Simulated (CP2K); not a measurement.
# SiH3F (SMILES F[SiH3]) at PBE0/TZV2P-MOLOPT-PBE0-GTH (core potential)

Aim: the energy change on altering one bond length of SiH3F at PBE0/TZV2P-MOLOPT-PBE0-GTH (core potential), from 2 runs. 

The results are computed with CP2K 2026.2.

1 further run of the same task is left out (set aside as unsound or not needed).

## 1. The structure to begin with

The species is SiH3F (5 atoms), meant as a singlet with charge 0. As SMILES, `F[SiH3]`. The shape is that of a PBE0-D4/def2-TZVP optimisation.

Bond lengths: F1–Si2 1.600 Å, Si2–H3 1.482 Å, Si2–H4 1.482 Å, Si2–H5 1.482 Å. Angles: F1–Si2–H3 108.3°, F1–Si2–H4 108.3°, F1–Si2–H5 108.3°, H3–Si2–H4 110.6°, H3–Si2–H5 110.6°, H4–Si2–H5 110.6°.

## 2. A single-point energy at PBE0/TZV2P-MOLOPT-PBE0-GTH (core potential)

Input file run.inp:

```
&FORCE_EVAL
   METHOD Quickstep
   &DFT
      BASIS_SET_FILE_NAME BASIS_MOLOPT_UZH
      BASIS_SET_FILE_NAME BASIS_ADMM_UZH
      POTENTIAL_FILE_NAME POTENTIAL_UZH
      CHARGE 0
      MULTIPLICITY 1
      &QS
         METHOD GPW
         EPS_DEFAULT 1.0E-10
      &END QS
      &MGRID
         CUTOFF 400
         REL_CUTOFF 50
         NGRIDS 4
      &END MGRID
      &POISSON
         PERIODIC NONE
         POISSON_SOLVER MULTIPOLE
      &END POISSON
      &SCF
         SCF_GUESS ATOMIC
         EPS_SCF 1.0E-06
         MAX_SCF 100
         ADDED_MOS 3
         &DIAGONALIZATION
            ALGORITHM STANDARD
         &END DIAGONALIZATION
         &MIXING
            METHOD DIRECT_P_MIXING
            ALPHA 0.4
         &END MIXING
      &END SCF
      &XC
         &XC_FUNCTIONAL
            &PBE
               SCALE_X 0.75
               SCALE_C 1.0
            &END PBE
         &END XC_FUNCTIONAL
         &HF
            FRACTION 0.25
            &SCREENING
               EPS_SCHWARZ 1.0E-09
               SCREEN_ON_INITIAL_P F
            &END SCREENING
            &INTERACTION_POTENTIAL
               POTENTIAL_TYPE COULOMB
            &END INTERACTION_POTENTIAL
            &MEMORY
               MAX_MEMORY 1050
            &END MEMORY
         &END HF
      &END XC
      &AUXILIARY_DENSITY_MATRIX_METHOD
         ADMM_TYPE ADMMS
         EXCH_CORRECTION_FUNC PBEX
      &END AUXILIARY_DENSITY_MATRIX_METHOD
      &PRINT
         &MOMENTS
            PERIODIC F
            REFERENCE COM
            MAX_MOMENT 1
         &END MOMENTS
         &MO ON
            ENERGIES T
            OCCUPATION_NUMBERS T
            NDIGITS 6
            &EACH
               QS_SCF 0
            &END EACH
            ADD_LAST NUMERIC
         &END MO
         &HIRSHFELD OFF
         &END HIRSHFELD
      &END PRINT
   &END DFT
   &SUBSYS
      &CELL
         ABC [angstrom] 9.2 9.4 9.3
         PERIODIC NONE
      &END CELL
      &COORD
         F     -1.274600     0.162800     0.858000
         Si     0.043300    -0.019300    -0.030700
         H     -0.367800    -0.192600    -1.443700
         H      0.768600    -1.217900     0.451600
         H      0.880500     1.193400     0.123400
      &END COORD
      &TOPOLOGY
         &CENTER_COORDINATES
         &END CENTER_COORDINATES
      &END TOPOLOGY
      &KIND F
         BASIS_SET ORB TZV2P-MOLOPT-PBE0-GTH-q7
         BASIS_SET AUX_FIT admm-tzp-q7
         POTENTIAL GTH-PBE0-q7
      &END KIND
      &KIND Si
         BASIS_SET ORB TZV2P-MOLOPT-PBE0-GTH-q4
         BASIS_SET AUX_FIT admm-tzp-q4
         POTENTIAL GTH-PBE0-q4
      &END KIND
      &KIND H
         BASIS_SET ORB TZV2P-MOLOPT-PBE0-GTH-q1
         BASIS_SET AUX_FIT admm-tzp-q1
         POTENTIAL GTH-PBE0-q1
      &END KIND
   &END SUBSYS
&END FORCE_EVAL
&GLOBAL
   PROJECT run
   RUN_TYPE ENERGY
   PRINT_LEVEL MEDIUM
&END GLOBAL
```

On the command line:

```console
$ OMP_NUM_THREADS=1 cp2k.psmp -i run.inp > run.out 2>&1
```

Standard output:

```text
CP2K| version string:                                       CP2K version 2026.2
[...]
 GLOBAL| Method name                                                        CP2K
[...]
 GLOBAL| Run type                                                         ENERGY
[...]
 DFT| Spin restricted Kohn-Sham (RKS) calculation                            RKS
 DFT| Multiplicity                                                             1
[...]
 DFT| Charge                                                                   0
[...]
 FUNCTIONAL| PBE:
 QS| Method:                                                                 GPW
[...]
 QS| Density cutoff [a.u.]:                                                200.0
[...]
 QS| Relative density cutoff [a.u.]:                                        25.0
[...]
                             - Atoms:                                          5
[...]
                             - Spherical basis functions:                    100
[...]
 Number of electrons:                                                         14
[...]
     1 P_Mix/Diag. 0.40E+00    2.7     0.48305354       -29.5147554730 -2.95E+01
[...]
    13 DIIS/Diag.  0.92E-06    2.1     0.00000024       -29.9540197663 -6.33E-12
  *** SCF run converged in    13 steps ***
[...]
  Overlap energy of the core charge distribution:               0.00000005221288
  Self energy of the core charge distribution:                -79.93591065553956
  Core Hamiltonian energy:                                     21.89893090560313
  Hartree energy:                                              35.01742506035569
  Exchange-correlation energy:                                 -5.32457522821796
  Hartree-Fock Exchange energy:                                -1.60988990069060
  Total energy:                                               -29.95401976627640
[...]
                     Mulliken Population Analysis
 #  Atom  Element  Kind  Atomic population                           Net charge
       1     F        1          7.391667                             -0.391667
       2     Si       2          3.421307                              0.578693
       3     H        3          1.062070                             -0.062070
       4     H        3          1.062492                             -0.062492
       5     H        3          1.062464                             -0.062464
 # Total charge                             14.000000                 -0.000000
[...]
  Dipole moment [Debye]
    X=  0.1078828E+01 Y= -0.1482747E+00 Z= -0.7283741E+00  Total=      1.3101088
 ENERGY| Total FORCE_EVAL ( QS ) energy [hartree]            -29.954019766276403
[...]
```

It took 29 s on 1 thread of Arm Neoverse V1, shared host; peak memory 0.85 GiB.

## 3. The distorted shape, same level

Input file molecule.xyz:

```xyz
5

F     -0.781271     0.370764     2.553632
Si     0.536629     0.188664     1.664932
H     -0.367800    -0.192600    -1.443700
H      1.261929    -1.009936     2.147232
H      1.373829     1.401364     1.819032
```

Input file job.inp:

```
&GLOBAL
    PROJECT_NAME job
    RUN_TYPE ENERGY
    PRINT_LEVEL MEDIUM
&END GLOBAL

&FORCE_EVAL
    METHOD QS
    &DFT
        BASIS_SET_FILE_NAME BASIS_MOLOPT_UZH
        BASIS_SET_FILE_NAME BASIS_ADMM_UZH
        POTENTIAL_FILE_NAME POTENTIAL_UZH
        &QS
            METHOD GPW
            EPS_DEFAULT 1.0E-10
        &END QS
        &MGRID
            CUTOFF 400
            REL_CUTOFF 50
            NGRIDS 4
        &END MGRID
        &POISSON
            PERIODIC NONE
            POISSON_SOLVER MULTIPOLE
        &END POISSON
        &SCF
            SCF_GUESS ATOMIC
            EPS_SCF 1.0E-06
            MAX_SCF 50
            &OT
                MINIMIZER DIIS
                PRECONDITIONER FULL_ALL
            &END OT
            &OUTER_SCF
                EPS_SCF 1.0E-06
                MAX_SCF 10
            &END OUTER_SCF
        &END SCF
        # exchange and correlation
        &XC
            &XC_FUNCTIONAL
                &PBE
                    SCALE_X 0.75
                    SCALE_C 1.0
                &END PBE
            &END XC_FUNCTIONAL
            &HF
                FRACTION 0.25
                &SCREENING
                    EPS_SCHWARZ 1.0E-09
                &END SCREENING
                &MEMORY
                    MAX_MEMORY 1050
                &END MEMORY
            &END HF
        &END XC
        &AUXILIARY_DENSITY_MATRIX_METHOD
            ADMM_TYPE ADMMS
            EXCH_CORRECTION_FUNC PBEX
        &END AUXILIARY_DENSITY_MATRIX_METHOD
        &PRINT
            &MOMENTS
                PERIODIC F
                REFERENCE COM
                MAX_MOMENT 1
            &END MOMENTS
            &MO_CUBES
                NLUMO 5
                NHOMO -1
                WRITE_CUBE F
            &END MO_CUBES
            &HIRSHFELD OFF
            &END HIRSHFELD
        &END PRINT
    &END DFT
    &SUBSYS
        # box in angstrom
        &CELL
            ABC 9.2 9.4 11
            PERIODIC NONE
        &END CELL
        &TOPOLOGY
            COORD_FILE_NAME molecule.xyz
            COORD_FILE_FORMAT XYZ
            &CENTER_COORDINATES
            &END CENTER_COORDINATES
        &END TOPOLOGY
        &KIND F
            BASIS_SET ORB TZV2P-MOLOPT-PBE0-GTH-q7
            BASIS_SET AUX_FIT admm-tzp-q7
            POTENTIAL GTH-PBE0-q7
        &END KIND
        &KIND Si
            BASIS_SET ORB TZV2P-MOLOPT-PBE0-GTH-q4
            BASIS_SET AUX_FIT admm-tzp-q4
            POTENTIAL GTH-PBE0-q4
        &END KIND
        &KIND H
            BASIS_SET ORB TZV2P-MOLOPT-PBE0-GTH-q1
            BASIS_SET AUX_FIT admm-tzp-q1
            POTENTIAL GTH-PBE0-q1
        &END KIND
    &END SUBSYS
&END FORCE_EVAL
```

On the command line:

```console
$ OMP_NUM_THREADS=1 cp2k.psmp job.inp > job.out
```

Standard output, cut to the lines that bear on the results:

```text
CP2K| version string:                                       CP2K version 2026.2
[...]
 GLOBAL| Method name                                                        CP2K
[...]
 GLOBAL| Run type                                                         ENERGY
[...]
 DFT| Spin restricted Kohn-Sham (RKS) calculation                            RKS
 DFT| Multiplicity                                                             1
[...]
 DFT| Charge                                                                   0
[...]
 FUNCTIONAL| PBE:
 QS| Method:                                                                 GPW
[...]
 QS| Density cutoff [a.u.]:                                                200.0
[...]
 QS| Relative density cutoff [a.u.]:                                        25.0
[...]
                             - Atoms:                                          5
[...]
                             - Spherical basis functions:                    100
[...]
 Number of electrons:                                                         14
[...]
     1 OT DIIS     0.15E+00    3.0     0.08384824       -29.3530359640 -2.94E+01
[...]
    13 OT DIIS     0.15E+00    2.5     0.00000096       -29.7814688744 -1.22E-10
  *** SCF run converged in    13 steps ***
[...]
  Overlap energy of the core charge distribution:               0.00000003755516
  Self energy of the core charge distribution:                -79.93591065553956
  Core Hamiltonian energy:                                     21.60690886838748
  Hartree energy:                                              35.28768876044037
  Exchange-correlation energy:                                 -5.18970563924466
  Hartree-Fock Exchange energy:                                -1.55045024601926
  Total energy:                                               -29.78146887442046
[...]
                     Mulliken Population Analysis
 #  Atom  Element  Kind  Atomic population                           Net charge
       1     F        1          7.347320                             -0.347320
       2     Si       2          3.521633                              0.478367
       3     H        3          1.074995                             -0.074995
[...]
  Dipole moment [Debye]
    X=  0.1753427E+01 Y=  0.1436223E+00 Z=  0.1615346E+01  Total=      2.3884048
[...]
 HOMO - LUMO gap [eV] :    2.909218
 ENERGY| Total FORCE_EVAL ( QS ) energy [hartree]            -29.781468874420462
[...]
```

Wall time 35 s (1 thread of Arm Neoverse V1, shared host); peak memory 0.94 GiB.

## 4. Results

At PBE0/TZV2P-MOLOPT-PBE0-GTH (core potential):

```
                                                          quantity         value
                                         first shape: total energy  -29.95402 Eh
                                        first shape: dipole moment        1.31 D
                                          first shape: HOMO energy      -9.79 eV
                                          first shape: LUMO energy      -0.09 eV
                                        first shape: HOMO–LUMO gap       9.69 eV
                                     distorted shape: total energy  -29.78147 Eh
                                    distorted shape: dipole moment        2.39 D
                                      distorted shape: HOMO energy      -6.69 eV
                                      distorted shape: LUMO energy      -3.78 eV
                                    distorted shape: HOMO–LUMO gap       2.91 eV
energy change with the Si2–H3 bond stretched from 1.482 to 3.260 Å      4.695 eV
```

In words: One bond (distorted shape) is far stretched, which a spin-restricted single reference describes badly; a broken-symmetry solution may lie lower. With the Si2–H3 bond stretched from 1.482 to 3.260 Å the energy rises by 4.70 eV (453 kJ/mol). A restricted reference can't describe the breaking bond well at this length.
